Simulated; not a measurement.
Input file:

```yaml
crystal:
  periodic: [false, false, false]
  atoms:
    - {symbol: Al, position_ang: [-1.059169, 0.000000, 0.000000]}
    - {symbol: H, position_ang: [-1.852092, 1.373384, 0.000000]}
    - {symbol: H, position_ang: [-1.852092, -1.373384, 0.000000]}
    - {symbol: H, position_ang: [0.625831, 0.000000, 0.000000]}
    - {symbol: N, position_ang: [2.261831, 0.000000, 0.000000]}
basis:
  gaussian: {orbitals: STO-3G}
magnetization: {spin_polarized: false, initial_magnetization: 3}
hamiltonian: {xc: r2scan}
correlation: {method: fic_mrcisd_q, electrons: all, active_space: {window: {electrons: 5, orbitals: 5}}}
```

```sh
$ dft run in.yaml --threads 1 --pin off --events-out ev --progress --plain --max-ram 2393MiB
```

(1) One thing in this input was set wrong on purpose, beside settings that are merely unusual. What is the gravest fault, and what does the program do?

Answers

(1) Active space on a functional. How the run ends: refused.
```
Error: invalid value for `correlation.active_space`: it starts from restricted Hartree–Fock orbitals; set hamiltonian.xc: hf without magnetization.spin_polarized
```

Timing: the run behind this (5 atoms in its input) lasted 0.03 s of wall time on one thread of Arm Neoverse V2. The host was shared with other jobs. The program was a development build.
